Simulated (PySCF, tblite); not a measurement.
# C4H10S: bond homolysis, EPR parameters, part 4 of 4

tblite 0.8.0 and PySCF 2.14.0. Atoms count from 0.

## (30) Geometry optimisation with GFN2-xTB

This step treats C3H7S radical, labelled `CC(C)[S]` (the label fixes atoms and charge, not where charge and spin sit).

Job settings and geometry (Å):

```
{"job": {"kind": "relax", "xc": "GFN2-xTB", "basis": "xTB"}, "charge": 0, "multiplicity": 2}
S      1.130900     1.231600     0.389400
C     -0.617100     0.627800     0.301500
C     -0.813600    -0.595600     1.225400
C     -1.090200     0.406700    -1.121100
H     -1.157100     1.474900     0.759100
H     -1.911400    -0.855300     1.242500
H     -0.493200    -0.381100     2.237900
H     -0.275700    -1.461600     0.855100
H     -2.152700     0.137500    -1.111800
H     -0.565400    -0.451700    -1.567700
H     -0.936900     1.282600    -1.726500
```

Standard output:

```text
step      E/eV     max force
  0    -359.08128    1.178
  1    -359.12603    0.550
  2    -359.13740    0.365
  3    -359.14555    0.212
  4    -359.14882    0.178
  5    -359.15276    0.165
  6    -359.15526    0.138
  7    -359.15718    0.103
  8    -359.15831    0.086
  9    -359.15909    0.072
 10    -359.15966    0.065
 11    -359.16009    0.060
 12    -359.16038    0.060
 13    -359.16057    0.051
 14    -359.16074    0.036
 15    -359.16087    0.035
 16    -359.16094    0.020
 17    -359.16095    0.009
```

The steps of the relaxation:

| step | energy from step 0 (eV) | largest force (eV/Å) |
| --- | --- | --- |
| 0 | 0.0000 | 1.1775 |
| 1 | -0.0448 | 0.5503 |
| 2 | -0.0561 | 0.3651 |
| 3 | -0.0643 | 0.2122 |
| 4 | -0.0675 | 0.1780 |
| 5 | -0.0715 | 0.1648 |
| 6 | -0.0740 | 0.1382 |
| 7 | -0.0759 | 0.1034 |
| 8 | -0.0770 | 0.0860 |
| 9 | -0.0778 | 0.0722 |
| 10 | -0.0784 | 0.0655 |
| 11 | -0.0788 | 0.0599 |
| 12 | -0.0791 | 0.0599 |
| 13 | -0.0793 | 0.0510 |
| 14 | -0.0795 | 0.0360 |
| 15 | -0.0796 | 0.0352 |
| 16 | -0.0797 | 0.0200 |
| 17 | -0.0797 | 0.0087 |

Distances of close pairs at the start and the end, largest changes first:

| bond | before (Å) | after (Å) | change (Å) |
| --- | --- | --- | --- |
| C2–H5 | 1.128 | 1.088 | -0.040 |
| S0–C1 | 1.851 | 1.813 | -0.038 |
| C1–C2 | 1.546 | 1.523 | -0.023 |
| C3–H9 | 1.101 | 1.088 | -0.013 |
| C3–H10 | 1.076 | 1.088 | +0.012 |
| C1–H4 | 1.104 | 1.095 | -0.009 |
| C3–H8 | 1.096 | 1.088 | -0.008 |
| C1–C3 | 1.515 | 1.523 | +0.007 |

The next job starts from the end point, and lists it.

## (31) Infrared spectrum with GFN2-xTB

Job settings and geometry (Å):

```
{"job": {"kind": "ir", "xc": "GFN2-xTB", "basis": "xTB"}, "charge": 0, "multiplicity": 2}
S      1.101400     1.152289     0.351137
C     -0.638350     0.641799     0.332002
C     -0.828290    -0.583651     1.215915
C     -1.088785     0.392288    -1.101121
H     -1.188947     1.490755     0.750781
H     -1.881449    -0.857002     1.246832
H     -0.490407    -0.382174     2.229938
H     -0.260302    -1.424095     0.822045
H     -2.148843     0.146088    -1.116997
H     -0.532122    -0.436727    -1.533118
H     -0.926190     1.276235    -1.713607
```

Standard output:

```text
mode    cm-1     km/mol
  1     198.3      0.00
  2     225.6      0.17
  3     283.2      1.26
  4     315.8      0.28
  5     404.1      0.28
  6     658.8      8.89
  7     922.5      1.18
  8     944.7      1.88
  9     975.6      0.03
 10    1043.8      3.55
 11    1129.0      2.52
 12    1155.3     14.08
 13    1222.4     15.69
 14    1273.5      1.55
 15    1399.0      7.06
 16    1412.1      2.13
 17    1480.7      3.06
 18    1485.7      0.20
 19    1489.2      7.14
 20    1496.4      4.62
 21    2915.5     13.86
 22    3020.1      1.07
 23    3024.5     54.59
 24    3032.5      3.11
 25    3037.2     33.91
 26    3040.8      9.61
 27    3041.5     19.20
ZPE 243.008  H(298)-E 259.843  G(298)-E 166.863 kJ/mol  S 311.85 J/(mol K)
```

Which atoms move in the most intense modes:

| cm⁻¹ | km/mol | atoms |
| --- | --- | --- |
| 659 | 8.9 | C1 44 %, S0 30 % |
| 1155 | 14.1 | C1 30 %, C2 11 %, C3 11 %, H10 10 % |
| 1222 | 15.7 | H4 57 %, C1 15 % |
| 2916 | 13.9 | H4 93 % |
| 3024 | 54.6 | H8 56 %, H5 35 % |
| 3037 | 33.9 | H9 55 %, H7 32 % |
| 3041 | 9.6 | H6 50 %, H10 41 % |
| 3042 | 19.2 | H10 43 %, H6 36 % |

## (32) Optimising the geometry at PBE0-D3(BJ)/def2-SVP

This step treats C3H7S radical, labelled `CC(C)[S]` (the label fixes atoms and charge, not where charge and spin sit).

Settings changed since step 31:

```diff
@@ -1,2 +1,2 @@
-{"job": {"kind": "ir", "xc": "GFN2-xTB", "basis": "xTB"}, "charge": 0, "multiplicity": 2}
+{"job": {"xc": "PBE0", "basis": "def2-SVP", "d3": "d3bj", "grid": 1, "kind": "geom"}, "charge": 0, "multiplicity": 2}
 S      1.101400     1.152289     0.351137
```

Standard output:

```text
step   0  E = -516.19531040  max force = 0.011916
step   1  E = -516.19685015  max force = 0.001692
step   2  E = -516.19687681  max force = 0.000175
step   3  E = -516.19687775  max force = 0.000075
optimisation converged
```

Run time: 14 s. Hardware: 1 thread of Intel Xeon Platinum 8375C at 2.90GHz, shared host.

Along the way:

| step | energy from step 0 (eV) | largest force component (eV/Å) |
| --- | --- | --- |
| 0 | 0.0000 | 0.6127 |
| 1 | -0.0419 | 0.0870 |
| 2 | -0.0426 | 0.0090 |
| 3 | -0.0426 | 0.0039 |

Close pairs (by a distance rule), those that changed most:

| bond | before (Å) | after (Å) | change (Å) |
| --- | --- | --- | --- |
| C1–H4 | 1.095 | 1.109 | +0.014 |
| C3–H8 | 1.088 | 1.102 | +0.014 |
| C2–H5 | 1.088 | 1.102 | +0.014 |
| C3–H9 | 1.088 | 1.101 | +0.013 |
| C2–H7 | 1.088 | 1.101 | +0.013 |
| C2–H6 | 1.088 | 1.099 | +0.011 |
| C3–H10 | 1.088 | 1.099 | +0.011 |
| S0–C1 | 1.813 | 1.810 | -0.004 |

The next job starts from the end point, and lists it.

| at the end point | value |
| --- | --- |
| point group (found at 0.08 Å tolerance) | Cs |
| rotational constants (GHz, main isotopes) | 8.107, 4.589, 3.199 |
| dipole moment (D) | 1.70 |
| ⟨S²⟩ | 0.753 |

## (33) Single point (C₃H₇S radical, CC(C)[S]): M06-2X/def2-TZVP

Geometry: PBE0-D3(BJ)/def2-SVP.

Job settings and geometry (Å):

```
{"job": {"kind": "sp", "xc": "M06-2X", "basis": "def2-TZVP", "grid": 3}, "charge": 0, "multiplicity": 2}
S      1.105556     1.210857     0.370709
C     -0.603617     0.618647     0.319672
C     -0.824904    -0.591736     1.218670
C     -1.098200     0.399534    -1.105129
H     -1.148006     1.483072     0.752318
H     -1.891405    -0.869131     1.238105
H     -0.495345    -0.388338     2.246972
H     -0.259117    -1.460321     0.846739
H     -2.167983     0.134323    -1.107022
H     -0.547436    -0.425067    -1.584342
H     -0.957740     1.301020    -1.717429
```

Standard output:

```text
coarse grid: 39160 points
cycle   1  E = -516.6253802988  dE =  2.682e-01  |g| = 1.986e-01  |ddm| = 1.590e+00
cycle   2  E = -516.6438076828  dE = -1.843e-02  |g| = 1.518e-01  |ddm| = 3.366e-01
cycle   3  E = -516.6550056983  dE = -1.120e-02  |g| = 3.383e-02  |ddm| = 1.586e-01
cycle   4  E = -516.6559266543  dE = -9.210e-04  |g| = 1.662e-02  |ddm| = 4.569e-02
cycle   5  E = -516.6561471670  dE = -2.205e-04  |g| = 5.635e-03  |ddm| = 1.963e-02
cycle   6  E = -516.6561898713  dE = -4.270e-05  |g| = 1.938e-03  |ddm| = 9.402e-03
cycle   7  E = -516.6561953209  dE = -5.450e-06  |g| = 7.412e-04  |ddm| = 4.300e-03
final grid: 129896 points
cycle   8  E = -516.6567372966  dE = -7.921e-06  |g| = 1.096e-03  |ddm| = 8.012e-03
cycle   9  E = -516.6567375705  dE = -2.739e-07  |g| = 1.017e-03  |ddm| = 1.688e-03
cycle  10  E = -516.6567381147  dE = -5.442e-07  |g| = 1.588e-04  |ddm| = 7.732e-04
cycle  11  E = -516.6567381607  dE = -4.600e-08  |g| = 1.054e-04  |ddm| = 3.261e-04
cycle  12  E = -516.6567381788  dE = -1.808e-08  |g| = 4.530e-05  |ddm| = 1.876e-04
cycle  13  E = -516.6567381877  dE = -8.900e-09  |g| = 1.514e-05  |ddm| = 1.968e-04
converged SCF energy = -516.6567381877
```

Run time: 24 s. Hardware: 1 thread of Intel Xeon Platinum 8375C at 2.90GHz, shared host.

## (34) Bond homolysis: M06-2X/def2-TZVP

This step combines the energies above: geometries from PBE0-D3(BJ)/def2-SVP, zero-point and thermal terms from GFN2-xTB.

Job settings and geometry (Å):

```
{"job": {"kind": "bd", "cap": 8, "geom": {"xc": "PBE0", "basis": "def2-SVP", "d3": "d3bj", "grid": 1}, "level": {"xc": "M06-2X", "basis": "def2-TZVP", "grid": 3}}, "charge": 0, "multiplicity": 1}
C      2.050592    -0.144231    -0.291592
S      1.114674     1.237687     0.394633
C     -0.606364     0.619143     0.324562
C     -0.831011    -0.588017     1.222223
C     -1.087711     0.392093    -1.100487
H      1.773403    -0.361446    -1.333695
H      1.954951    -1.056390     0.315743
H      3.104313     0.167677    -0.275877
H     -1.153832     1.478764     0.747767
H     -1.900378    -0.853600     1.251252
H     -0.493574    -0.386889     2.248909
H     -0.287190    -1.470610     0.850057
H     -2.161701     0.144328    -1.110564
H     -0.556069    -0.449006    -1.572963
H     -0.929979     1.286572    -1.719655
```

Output (the driver's rows laid out field by field):

```text
homolysis bond by bond, M06-2X/def2-TZVP // PBE0-D3(BJ)/def2-SVP

row 1
  atoms                   1 2
  elements                S C
  length                  1.8302
  fragments               formula CH3S, charge 0, multiplicity 2, smiles C[S], kept yes, pieces 1, point_group Cs, largest_spin S 0.976; formula C3H7, charge 0, multiplicity 2, smiles C[CH]C, kept yes, pieces 1, point_group Cs, largest_spin C 0.97
  electronic              312.18
  zero_kelvin             291.93
  enthalpy                296.22
  free_energy             238.61

row 2
  atoms                   2 8
  elements                C H
  length                  1.1035
  fragments               formula C4H9S, charge 0, multiplicity 2, smiles CS[C](C)C, kept yes, pieces 1, point_group C1, largest_spin C 0.817; formula H, charge 0, multiplicity 2, smiles [H], kept yes, pieces 1
  electronic              408.99
  zero_kelvin             371.79
  enthalpy                379.52
  free_energy             339.63

row 3
  atoms                   2 3
  elements                C C
  length                  1.521
  fragments               formula C3H7S, charge 0, multiplicity 2, smiles C[CH]SC, kept yes, pieces 1, point_group C1, largest_spin C 0.838; formula CH3, charge 0, multiplicity 2, smiles [CH3], kept yes, pieces 1, point_group D3h, largest_spin C 1.11
  electronic              371.74
  zero_kelvin             339.49
  enthalpy                346.87
  free_energy             294.56

row 4
  atoms                   3 9
  elements                C H
  length                  1.1022
  fragments               formula C4H9S, charge 0, multiplicity 2, smiles [CH2][C@H](C)SC, kept yes, pieces 1, point_group C1, largest_spin C 0.991; formula H, charge 0, multiplicity 2, smiles [H], kept yes, pieces 1
  electronic              445.2
  zero_kelvin             406.27
  enthalpy                413.25
  free_energy             376.13

row 5
  atoms                   0 5
  elements                C H
  length                  1.1
  fragments               formula C4H9S, charge 0, multiplicity 2, smiles [CH2]SC(C)C, kept yes, pieces 1, point_group C1, largest_spin C 0.856; formula H, charge 0, multiplicity 2, smiles [H], kept yes, pieces 1
  electronic              419.7
  zero_kelvin             384.48
  enthalpy                390.36
  free_energy             355.81

row 6
  atoms                   0 1
  elements                C S
  length                  1.8046
  fragments               formula CH3, charge 0, multiplicity 2, smiles [CH3], kept yes, pieces 1, point_group D3h, largest_spin C 1.11; formula C3H7S, charge 0, multiplicity 2, smiles CC(C)[S], kept yes, pieces 1, point_group Cs, largest_spin S 0.98
  electronic              327.17
  zero_kelvin             304.82
  enthalpy                309.7
  free_energy             262.67
```

Run time: 6.5 min. Hardware: 1 thread of Intel Xeon Platinum 8375C at 2.90GHz, shared host.

Some single points behind these values are not shown above.

Dissociation energies (kJ/mol, gas phase, 298 K for the thermal columns):

| bond | fragments | electronic | enthalpy | free energy |
| --- | --- | --- | --- | --- |
| S1–C2 | C[S] + C[CH]C | 312.2 | 296.2 | 238.6 |
| C2–H8 | CS[C](C)C + [H] | 409.0 | 379.5 | 339.6 |
| C2–C3 | C[CH]SC + [CH3] | 371.7 | 346.9 | 294.6 |
| C3–H9 | [CH2][C@H](C)SC + [H] | 445.2 | 413.2 | 376.1 |
| C0–H5 | [CH2]SC(C)C + [H] | 419.7 | 390.4 | 355.8 |
| C0–S1 | [CH3] + CC(C)[S] | 327.2 | 309.7 | 262.7 |

## (35) EPR parameters (C3H7 radical): UKS B3LYP, pcH-1 on C H

Job settings and geometry (Å):

```
{"job": {"kind": "epr", "basis": "pcH-1"}, "charge": 0, "multiplicity": 2}
C     -0.871436     0.567217     0.324664
C     -0.861223    -0.596342     1.246580
C     -1.121247     0.394900    -1.128464
H     -0.936566     1.573310     0.751757
H     -1.882731    -0.992413     1.428458
H     -0.440344    -0.343435     2.231362
H     -0.279839    -1.438880     0.832153
H     -2.186833     0.167898    -1.343985
H     -0.542347    -0.448788    -1.543966
H     -0.868091     1.298125    -1.703852
```

With the program's defaults for keys left out, this is: UKS B3LYP, pcH-1 on C H, non-relativistic, mean-field spin-orbit, GIAO.

Standard output:

```text
UKS, coarse grid
  cycle   1  E = -118.45629821  |g| = 2.55e-01
  cycle   2  E = -118.44531522  |g| = 3.00e-01
  cycle   3  E = -118.49319961  |g| = 1.49e-02
  cycle   4  E = -118.49332934  |g| = 9.18e-03
  cycle   5  E = -118.49337118  |g| = 3.07e-03
  cycle   6  E = -118.49337725  |g| = 9.56e-04
UKS, final grid
  cycle   1  E = -118.49337490  |g| = 7.93e-04
  cycle   2  E = -118.49337491  |g| = 8.50e-04
  cycle   3  E = -118.49337525  |g| = 8.93e-05
  cycle   4  E = -118.49337526  |g| = 3.92e-05
  cycle   5  E = -118.49337526  |g| = 8.80e-06
E = -118.49337526 Eh   <S^2> = 0.7540 (exact 0.7500)
g shifts (ppm)      1          2          3
  rmc          -135       -135       -135
  gc             -0         25         27
  oz_so          -8        577        750
  total        -143        467        643
hyperfine (MHz)  atom isotope    a_iso     a_fc   dipolar eigenvalues
    0   13C     109.56     109.56    -81.29    -80.37    161.66
    1   13C     -33.61     -33.61     -1.93     -0.76      2.69
    2   13C     -33.62     -33.62     -1.93     -0.76      2.69
    3    1H     -61.15     -61.15    -37.31     -1.24     38.54
    4    1H     148.42     148.42     -4.83     -3.19      8.02
    5    1H      20.30      20.30     -4.96     -4.01      8.98
    6    1H      55.32      55.32     -4.64     -4.32      8.96
    7    1H     148.53     148.53     -4.82     -3.19      8.02
    8    1H      54.91      54.91     -4.64     -4.31      8.95
    9    1H      20.59      20.59     -4.96     -4.02      8.98
```

Wall time 10 s (1 thread of Intel Xeon Platinum 8375C at 2.90GHz, shared host).

Principal g values 2.00218, 2.00279, 2.00296; g(iso) = 2.00264, against 2.00232 for a free electron.

Mean a(iso) over the nuclei that a row names, and the largest dipolar term of the row (other rows stand at the frozen geometry):

| nuclei | isotope | a(iso) (MHz) | a(iso) (G, at g = 2.0023) | largest dipolar term (MHz) |
| --- | --- | --- | --- | --- |
| C0 | 13C | 109.6 | 39.1 | 161.7 |
| H4, H5, H6, H7, H8, H9 | 1H | 74.7 | 26.6 | 9.0 |
| H3 | 1H | -61.1 | -21.8 | 38.5 |
| C1, C2 | 13C | -33.6 | -12.0 | 2.7 |

Mulliken spin populations:

| atom | value (e) |
| --- | --- |
| C0 | 1.02 |
| C1 | -0.09 |
| C2 | -0.09 |
| H3 | -0.04 |
| H4 | 0.07 |
| H5 | 0.01 |
| H6 | 0.02 |
| H7 | 0.07 |
| H8 | 0.02 |
| H9 | 0.01 |

In first order the couplings over 0.8 MHz of 1H give 14 distinct lines over 181.7 G, if the averaged nuclei exchange fast.

## (36) Spectra of the species

Job settings and geometry (Å):

```
{"job": {"kind": "bd", "cap": 8, "geom": {"xc": "PBE0", "basis": "def2-SVP", "d3": "d3bj", "grid": 1}, "level": {"xc": "M06-2X", "basis": "def2-TZVP", "grid": 3}, "spectra": true}, "charge": 0, "multiplicity": 1}
C      2.050592    -0.144231    -0.291592
S      1.114674     1.237687     0.394633
C     -0.606364     0.619143     0.324562
C     -0.831011    -0.588017     1.222223
C     -1.087711     0.392093    -1.100487
H      1.773403    -0.361446    -1.333695
H      1.954951    -1.056390     0.315743
H      3.104313     0.167677    -0.275877
H     -1.153832     1.478764     0.747767
H     -1.900378    -0.853600     1.251252
H     -0.493574    -0.386889     2.248909
H     -0.287190    -1.470610     0.850057
H     -2.161701     0.144328    -1.110564
H     -0.556069    -0.449006    -1.572963
H     -0.929979     1.286572    -1.719655
```

Standard output:

```text
epr C[CH]C +0: UKS B3LYP, pcH-1 on C H, non-relativistic, mean-field spin-orbit, GIAO
```

Run time: 10 s. Hardware: 1 thread of Intel Xeon Platinum 8375C at 2.90GHz, shared host.

This step only lists the spectra that were run on the species above.

## (37) Outcome

This closing draws on all 4 parts.

```
                                    quantity                 value
   strongest single infrared mode (GFN2-xTB)  3022 cm⁻¹, 72 km/mol
                zero-point energy (GFN2-xTB)         81.8 kcal/mol
                                 point group                    Cs
        rotational constants (main isotopes)  5.11, 2.77, 2.57 GHz
bond enthalpy (ΔH), S1–C2 (M06-2X/def2-TZVP)          296.2 kJ/mol
bond enthalpy (ΔH), C2–H8 (M06-2X/def2-TZVP)          379.5 kJ/mol
bond enthalpy (ΔH), C2–C3 (M06-2X/def2-TZVP)          346.9 kJ/mol
bond enthalpy (ΔH), C3–H9 (M06-2X/def2-TZVP)          413.2 kJ/mol
bond enthalpy (ΔH), C0–H5 (M06-2X/def2-TZVP)          390.4 kJ/mol
bond enthalpy (ΔH), C0–S1 (M06-2X/def2-TZVP)          309.7 kJ/mol
```

In words: All 39 modes are real, so the xTB geometry is a minimum. GFN2-xTB is a fitted tight-binding method: band positions and strengths are rough. Its intensities can rank the bands wrongly. Relaxing lowered the energy by 0.049 eV in 3 steps; the close pair that moved most is C0–H5, from 1.086 to 1.100 Å (PBE0/def2-SVP). At M06-2X/def2-TZVP the bond enthalpy (ΔH) runs from 296.2 kJ/mol (S1–C2) to 413.2 kJ/mol (C3–H9).
